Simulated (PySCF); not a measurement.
# C3H7N (azetidine): levels of theory compared

Wanted: a comparison of 6 runs (wB97X/STO-3G, B3LYP/6-31G*, PBE0/def2-SVP, wB97X/aug-cc-pVDZ, MP2/aug-cc-pVDZ) of C3H7N (azetidine). The job is set up through a Python script.

Program for the calculation: PySCF 2.14.0.

### 1 The structure to begin with

C3H7N has 11 atoms, charge 0, and is taken as a singlet. As SMILES, `C1CNC1`. The shape is that of a PBE0-D4/def2-TZVP optimisation.

Bond lengths: C1–C2 1.537 Å, C2–N3 1.472 Å, C1–C4 1.537 Å, N3–C4 1.472 Å, C1–H5 1.090 Å, C1–H6 1.089 Å, C2–H7 1.099 Å, C2–H8 1.093 Å, N3–H9 1.012 Å, C4–H10 1.099 Å, C4–H11 1.093 Å. Some angles: C1–C2–N3 88.6°, C2–C1–C4 85.6°, C2–N3–C4 90.4°, C1–C4–N3 88.6°, C1–C2–H7 111.6°, C1–C2–H8 118.0°, N3–C2–H7 114.1°, N3–C2–H8 114.8°, C2–C1–H5 112.1°, C2–C1–H6 117.8°.

### 2 Energy and forces at wB97X/STO-3G (run 1)

run.py reads:

```python
from pyscf import gto, dft

mol = gto.M(
    atom='''
C   -0.695400   0.475810  -0.497970
C   -0.594330  -0.329730   0.806540
N    0.647910  -0.931170   0.296130
C    0.802540   0.175340  -0.661540
H   -1.300640  -0.032390  -1.248690
H   -0.999030   1.519150  -0.427920
H   -0.450250   0.325550   1.676690
H   -1.391130  -1.043390   1.031510
H    1.395250  -1.041810   0.969150
H    1.423960   1.003210  -0.293070
H    1.161100  -0.120580  -1.650830
''',
    basis='sto-3g',
    max_memory=1860,
    verbose=4,
)

myscf = dft.RKS(mol)
myscf.xc = 'wb97x'
myscf.conv_tol = 1e-10
myscf.grids.level = 5
myscf.kernel()
if not myscf.converged:
    myscf = myscf.newton().run(myscf.mo_coeff, myscf.mo_occ)

e_final = myscf.e_tot
print('Final energy', e_final)
grad = myscf.nuc_grad_method().kernel()
myscf.analyze()
```

The run is started by

```sh
$ OMP_NUM_THREADS=1 python run.py
```

Output:

```text
PySCF version 2.14.0

[... 91 lines left out ...]
Total Energy =                        -171.093307054837936
[... 3 lines left out ...]
Two-electron Coulomb Energy =          212.129126045764906
[... 5 lines left out ...]
MO #3   energy= -10.1141991937864  occ= 2
[... 3 lines left out ...]
MO #7   energy= -0.762903708349397 occ= 2
[... 3 lines left out ...]
MO #11  energy= -0.469195428549507 occ= 2
[... 3 lines left out ...]
MO #15  energy= -0.380953392905487 occ= 2
[... 3 lines left out ...]
MO #19  energy= 0.464001369925897  occ= 0
[... 3 lines left out ...]
MO #23  energy= 0.592037772494497  occ= 0
[... 3 lines left out ...]
MO #27  energy= 0.735469093290514  occ= 0
[... 2 lines left out ...]
pop of  0 C 1s            1.99963
pop of  0 C 2s            1.03224
pop of  0 C 2px           1.00171
pop of  0 C 2py           1.03183
pop of  0 C 2pz           1.01657
pop of  1 C 1s            1.99965
pop of  1 C 2s            1.04053
pop of  1 C 2px           0.96573
pop of  1 C 2py           1.00591
pop of  1 C 2pz           1.00592
pop of  2 N 1s            1.99979
pop of  2 N 2s            1.40449
pop of  2 N 2px           1.08119
pop of  2 N 2py           1.52464
pop of  2 N 2pz           1.21460
pop of  3 C 1s            1.99965
pop of  3 C 2s            1.04054
pop of  3 C 2px           1.00755
pop of  3 C 2py           0.96193
pop of  3 C 2pz           1.00808
pop of  4 H 1s            0.94938
pop of  5 H 1s            0.95641
pop of  6 H 1s            0.96979
pop of  7 H 1s            0.96124
pop of  8 H 1s            0.88999
pop of  9 H 1s            0.96979
pop of  10 H 1s           0.96124
 ** Mulliken atomic charges  **
charge of    0C =     -0.08198
charge of    1C =     -0.01773
charge of    2N =     -0.22471
charge of    3C =     -0.01774
charge of    4H =      0.05062
charge of    5H =      0.04359
charge of    6H =      0.03021
charge of    7H =      0.03876
charge of    8H =      0.11001
charge of    9H =      0.03021
charge of   10H =      0.03876
Dipole moment(X, Y, Z, Debye):  0.23381,  1.22637,  0.64440
```

Run time: 13 s. Hardware: 1 thread of Intel Xeon at 2.70GHz, shared host; peak memory 0.35 GiB.

### 3 Energy and forces at B3LYP/6-31G(d) (spherical functions) (run 2)

job.py reads:

```python
import pyscf.grad
from pyscf import gto, dft

system = gto.M(
    atom='''
C     -1.314116     0.899151    -0.941027
C     -1.123121    -0.623099     1.524140
N      1.224372    -1.759656     0.559605
C      1.516581     0.331345    -1.250129
H     -2.457853    -0.061208    -2.359682
H     -1.887893     2.870777    -0.808652
H     -0.850849     0.615200     3.168485
H     -2.628855    -1.971721     1.949271
H      2.636640    -1.968736     1.831428
H      2.690894     1.895792    -0.553822
H      2.194161    -0.227863    -3.119617
''',
    verbose=3,
    unit='bohr',
    max_memory=1860,
    basis='6-31g*',
    charge=0,
)

mf = dft.RKS(system, xc='b3lyp')
mf.conv_tol = 1e-10
mf.grids.level = 5
mf.kernel()
if not mf.converged:
    mf = mf.newton().run(mf.mo_coeff, mf.mo_occ)

energy = mf.e_tot
print('E(%s) = %.9f' % ('B3LYP', energy))
grad = mf.Gradients().kernel()
dip = mf.dip_moment()
pop, q = mf.mulliken_pop()
```

The run is started by

```sh
$ OMP_NUM_THREADS=1 python job.py
```

Output:

```text
converged SCF energy = -173.234201887592
E(B3LYP) = -173.234201888
--------------- RKS gradients ---------------
         x                y                z
0 C     0.0043898334    -0.0028982602     0.0031806430
1 C     0.0028554283     0.0006050479    -0.0050865420
2 N    -0.0006854587     0.0073051056     0.0018625974
3 C    -0.0046771726    -0.0021158427     0.0028367281
4 H     0.0015459545     0.0005516110     0.0016607630
5 H     0.0008690582    -0.0024427326    -0.0000129027
6 H     0.0005942852    -0.0013691493    -0.0023040254
7 H     0.0019180335     0.0016039626    -0.0010697006
8 H    -0.0038267995     0.0005164201    -0.0034642085
9 H    -0.0016626454    -0.0021866920     0.0000650931
10 H    -0.0013208535     0.0004305556     0.0023322117
----------------------------------------------
Dipole moment(X, Y, Z, Debye):  0.19902,  1.09770,  0.56702
 ** Mulliken pop  **
pop of  0 C 1s            1.99682
pop of  0 C 2s            0.67432
pop of  0 C 3s            0.59557
pop of  0 C 2px           0.69447
pop of  0 C 2py           0.72355
pop of  0 C 2pz           0.69422
pop of  0 C 3px           0.27538
pop of  0 C 3py           0.31803
pop of  0 C 3pz           0.29077
pop of  0 C 3dxy          0.00725
pop of  0 C 3dyz          0.00739
pop of  0 C 3dz^2         0.00797
pop of  0 C 3dxz          0.00735
pop of  0 C 3dx2-y2       0.00962
pop of  1 C 1s            1.99664
pop of  1 C 2s            0.67877
pop of  1 C 3s            0.53967
pop of  1 C 2px           0.66307
pop of  1 C 2py           0.69527
pop of  1 C 2pz           0.71530
pop of  1 C 3px           0.23827
pop of  1 C 3py           0.27932
pop of  1 C 3pz           0.25788
pop of  1 C 3dxy          0.01492
pop of  1 C 3dyz          0.01440
pop of  1 C 3dz^2         0.00946
pop of  1 C 3dxz          0.00876
pop of  1 C 3dx2-y2       0.00933
pop of  2 N 1s            1.99712
pop of  2 N 2s            0.78451
pop of  2 N 3s            0.87314
pop of  2 N 2px           0.75635
pop of  2 N 2py           0.92415
pop of  2 N 2pz           0.80244
pop of  2 N 3px           0.35098
pop of  2 N 3py           0.59319
pop of  2 N 3pz           0.42352
pop of  2 N 3dxy          0.00769
pop of  2 N 3dyz          0.00718
pop of  2 N 3dz^2         0.00333
pop of  2 N 3dxz          0.01289
pop of  2 N 3dx2-y2       0.00713
pop of  3 C 1s            1.99664
pop of  3 C 2s            0.67877
pop of  3 C 3s            0.53967
pop of  3 C 2px           0.70919
pop of  3 C 2py           0.66404
pop of  3 C 2pz           0.70041
pop of  3 C 3px           0.26097
pop of  3 C 3py           0.23281
pop of  3 C 3pz           0.28169
pop of  3 C 3dxy          0.01042
pop of  3 C 3dyz          0.01227
pop of  3 C 3dz^2         0.01440
pop of  3 C 3dxz          0.00932
pop of  3 C 3dx2-y2       0.01047
pop of  4 H 1s            0.53077
pop of  4 H 2s            0.31691
pop of  5 H 1s            0.53225
pop of  5 H 2s            0.32842
pop of  6 H 1s            0.53532
pop of  6 H 2s            0.34791
pop of  7 H 1s            0.53671
pop of  7 H 2s            0.32609
pop of  8 H 1s            0.51922
pop of  8 H 2s            0.19192
pop of  9 H 1s            0.53532
pop of  9 H 2s            0.34790
pop of  10 H 1s           0.53671
pop of  10 H 2s           0.32609
 ** Mulliken atomic charges  **
charge of    0C =     -0.30270
charge of    1C =     -0.12107
charge of    2N =     -0.54363
charge of    3C =     -0.12107
charge of    4H =      0.15233
charge of    5H =      0.13933
charge of    6H =      0.11677
charge of    7H =      0.13720
charge of    8H =      0.28887
charge of    9H =      0.11678
charge of   10H =      0.13720
```

It took 26 s on 1 thread of Intel Xeon at 2.70GHz, shared host; peak memory 0.72 GiB.

Runs 3 to 5 aren't shown in full; the table further down has their settings and results.

### 4 Energy and forces at MP2/aug-cc-pVDZ (run 6)

calc.py reads:

```python
import pyscf.grad
from pyscf import gto, mp

mol = gto.Mole()
mol.atom = [
    ('C', (-0.695400, 0.475810, -0.497970)),
    ('C', (-0.594330, -0.329730, 0.806540)),
    ('N', (0.647910, -0.931170, 0.296130)),
    ('C', (0.802540, 0.175340, -0.661540)),
    ('H', (-1.300640, -0.032390, -1.248690)),
    ('H', (-0.999030, 1.519150, -0.427920)),
    ('H', (-0.450250, 0.325550, 1.676690)),
    ('H', (-1.391130, -1.043390, 1.031510)),
    ('H', (1.395250, -1.041810, 0.969150)),
    ('H', (1.423960, 1.003210, -0.293070)),
    ('H', (1.161100, -0.120580, -1.650830)),
]
mol.max_memory = 1860
mol.basis = 'aug-cc-pvdz'
mol.verbose = 4
mol.charge = 0
mol.build()

mf = mol.RHF()
mf.conv_tol = 1e-10
mf.kernel()
if not mf.converged:
    mf = mf.newton().run(mf.mo_coeff, mf.mo_occ)

pt = mp.MP2(mf, frozen=4).run()
e_tot = pt.e_tot
print('Final energy', e_tot)
grad = pt.Gradients().kernel()
mf.analyze()
```

The run is started by

```sh
$ OMP_NUM_THREADS=1 python calc.py
```

Output:

```text
PySCF version 2.14.0

[... 94 lines left out ...]
MO #1   energy= -15.544395741445   occ= 2
[... 13 lines left out ...]
MO #15  energy= -0.453507283026749 occ= 2
[... 13 lines left out ...]
MO #29  energy= 0.158312435154175  occ= 0
[... 13 lines left out ...]
MO #43  energy= 0.352085365099341  occ= 0
[... 13 lines left out ...]
MO #57  energy= 0.535769128301574  occ= 0
[... 13 lines left out ...]
MO #71  energy= 0.702224168182796  occ= 0
[... 13 lines left out ...]
MO #85  energy= 0.908428156690462  occ= 0
[... 13 lines left out ...]
MO #99  energy= 1.34786104904203   occ= 0
[... 13 lines left out ...]
MO #113 energy= 1.87073273618152   occ= 0
[... 13 lines left out ...]
MO #127 energy= 2.31595798121765   occ= 0
[... 13 lines left out ...]
MO #141 energy= 2.78367734753226   occ= 0
[... 13 lines left out ...]
MO #155 energy= 3.83478106659471   occ= 0
[... 130 lines left out ...]
pop of  8 H 1s            0.79043
pop of  8 H 2s            0.00510
pop of  8 H 3s            0.00322
pop of  8 H 2px           0.00154
pop of  8 H 2py           0.00403
pop of  8 H 2pz           0.00183
pop of  8 H 3px           0.00065
pop of  8 H 3py           0.00097
pop of  8 H 3pz           0.00100
pop of  9 H 1s            0.93043
pop of  9 H 2s            0.00360
pop of  9 H 3s            0.00195
pop of  9 H 2px           0.00117
pop of  9 H 2py           0.00137
pop of  9 H 2pz           0.00055
pop of  9 H 3px           0.00052
pop of  9 H 3py           0.00055
pop of  9 H 3pz           0.00063
pop of  10 H 1s           0.91020
pop of  10 H 2s           0.00400
pop of  10 H 3s           0.00212
pop of  10 H 2px          0.00054
pop of  10 H 2py          0.00075
pop of  10 H 2pz          0.00162
pop of  10 H 3px          0.00070
pop of  10 H 3py          0.00078
pop of  10 H 3pz          0.00078
 ** Mulliken atomic charges  **
charge of    0C =     -0.16111
charge of    1C =     -0.03041
charge of    2N =     -0.41141
charge of    3C =     -0.03041
charge of    4H =      0.08654
charge of    5H =      0.08011
charge of    6H =      0.05922
charge of    7H =      0.07850
charge of    8H =      0.19124
charge of    9H =      0.05923
charge of   10H =      0.07850
Dipole moment(X, Y, Z, Debye):  0.15317,  1.23882,  0.57195
```

Run time: 90 s. Hardware: 1 thread of Intel Xeon at 2.70GHz, shared host; peak memory 2 GiB.

### 5 The series

| run | level | Cartesian functions | integration grid | energy (Eh) | dipole moment (D) of the reference | HOMO energy (eV) | LUMO energy (eV) | wall time |
| --- | --- | --- | --- | --- | --- | --- | --- | --- |
| 1 | wB97X/STO-3G | no | 5 | -171.093307 | 1.40 | -6.27 | 11.27 | 13 s |
| 2 | B3LYP/6-31G* (spherical functions) | no | 5 | -173.234202 | 1.25 | -5.91 | 2.33 | 26 s |
| 3 | B3LYP/6-31G* (Cartesian functions) | yes | 5 | -173.237292 | 1.26 | -5.91 | 2.31 | 27 s |
| 4 | PBE0/def2-SVP | no | 5 | -172.906425 | 1.22 | -6.29 | 1.83 | 35 s |
| 5 | wB97X/aug-cc-pVDZ | no | 5 | -173.217014 | 1.33 | -8.95 | 1.21 | 2.6 min |
| 6 | MP2/aug-cc-pVDZ | no | – | -172.717740 | 1.37 | -10.04 | 1.00 | 90 s |

### 6 Results

| quantity | value |
| --- | --- |
| run 6: total energy | -172.71774 Eh |
| run 6: dipole moment (Hartree–Fock density) | 1.37 D |
| run 6: HOMO energy (Hartree–Fock orbitals) | -10.04 eV |
| run 6: LUMO energy (Hartree–Fock orbitals) | 1.00 eV |
| run 6: HOMO–LUMO gap (Hartree–Fock orbitals) | 11.04 eV |
| run 6: correlation energy (4 core orbitals frozen) | -614.4 mEh |
| run 6: largest force on an atom | 0.771 eV/Å |

**Reading.** Over runs 1, 2, 3, 4, 5 the dipole moment (its size) runs from 1.22 D (PBE0/def2-SVP) to 1.40 D (wB97X/STO-3G). The two ends differ in method and basis. Over runs 1, 2, 3, 4, 5 the HOMO–LUMO gap runs from 8.11 eV (PBE0/def2-SVP) to 17.54 eV (wB97X/STO-3G). Totals of different functionals can't be ranked against each other. In run 1 the basis is minimal, so the values are rough. All runs together took 5.7 min, the longest 2.6 min.
